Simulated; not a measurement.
Species: Rb, charge 0, multiplicity 2.

Wanted: electron affinity (to the singlet state of charge -1; a negative value means that the extra electron is unbound and the number depends on the basis; each state is the SCF solution reached for its spin; for the singlet the Hartree-Fock reference is unstable and T1 is 0.030), in eV. Valence correlation only, unless marked. UHF or UKS for open shells. No spin-orbit coupling. The frozen core is the preceding noble-gas configuration, with the filled d and f shells of earlier blocks. The outer core of K, Ca and their heavier congeners is not correlated, a term that matters for these elements. In def2 rows, elements after Kr have scalar-relativistic effective core potentials. Anions need diffuse functions: def2-D sets add few. 

```tsv
level	program	electron affinity (eV)
SVWN5/def2-TZVPD	unnamed code	0.54
PBE/def2-TZVPD	unnamed code	0.48
B3LYP/def2-TZVPD	unnamed code	0.47
PBE0/def2-TZVPD	unnamed code	0.45
CCSD/def2-QZVPPD	unnamed code	0.44
CCSD(T)/def2-TZVPPD	unnamed code	0.43
```

The program is a first-principles code.
